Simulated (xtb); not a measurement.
C2H6OS, charge -1, doublet, at the geometry of the source list (a state made from the parent by changing its charge; the spin is typed, not shown lowest). Base run: xtb 6.7.1 with GFN2-xTB.

Here is a job for xtb.
```
$ xtb mol.xyz --gfn 2 --chrg -1 --uhf 1 --json

# file mol.xyz
10

C     -1.28830000     0.15540000    -0.46690000
S     -0.07740000    -1.06060000     0.22600000
C      1.37230000     0.08370000     0.10760000
O     -0.38780000    -1.16770000     1.65000000
H     -2.27000000    -0.30610000    -0.43540000
H     -1.01340000     0.37560000    -1.49180000
H     -1.28760000     1.05350000     0.14070000
H      1.16740000     0.98730000     0.67080000
H      2.22850000    -0.42740000     0.53590000
H      1.55620000     0.30630000    -0.93700000
```

Each row names what was changed in the base input (with any setting that the change needs).

```
change               ΔE vs base (kcal/mol)  G_solv (kcal/mol)  SCF cycles
-------------------  ---------------------  -----------------  ----------
base                                 0.000                  -          11
alpb = toluene                      -49.39             -49.79          11
acc = 0.1                            0.000                  -          14
gbsa = acetonitrile                 -57.72             -58.64          11
etemp = 3000                         -1.35                  -          11
```

ALPB and GBSA are two models with their own fitted parameters for each solvent, which aren't always the measured dielectric constant.
